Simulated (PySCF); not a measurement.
A run for PySCF: R-B3LYP/6-31G* on Si2H6 (SMILES [SiH3][SiH3]) with ghost functions.

```python
from pyscf import gto, scf, dft, mp
from pyscf.data.elements import chemcore

mol = gto.M(
    atom='''
    Si    0.67786002    0.81698131    3.97469904
    Si   -0.80745948   -0.99635866    3.91276558
    H     0.02404890    2.04186182    3.45465901
    H     1.87917165    0.53419789    3.15339811
    H     1.10721163    1.06617713    5.37287014
    H    -1.99224097   -0.71175351    4.75842128
    H    -0.14041717   -2.21798373    4.42517366
    H    -1.26804614   -1.25603419    2.52766013
    ghost-P   -0.36015277    0.22824267   -0.07538392
    ghost-H    0.78130393   -0.17925121    0.66057054
    ghost-H    0.36734412    1.17819255   -0.83874835
    ghost-H   -0.74946775    1.18355776    0.89774846
    ''',
    basis='6-31g*',
    cart=True,
    charge=0, spin=0, verbose=3, max_memory=1800)
mf = dft.RKS(mol, xc='b3lyp')
mf.conv_tol = 1e-8
mf.max_cycle = 100
mf.kernel()
if not mf.converged:
    mf = mf.newton().run(mf.mo_coeff, mf.mo_occ)
```

### Question
Give the final energy of this run.

### Answer
-582.5830 hartree.
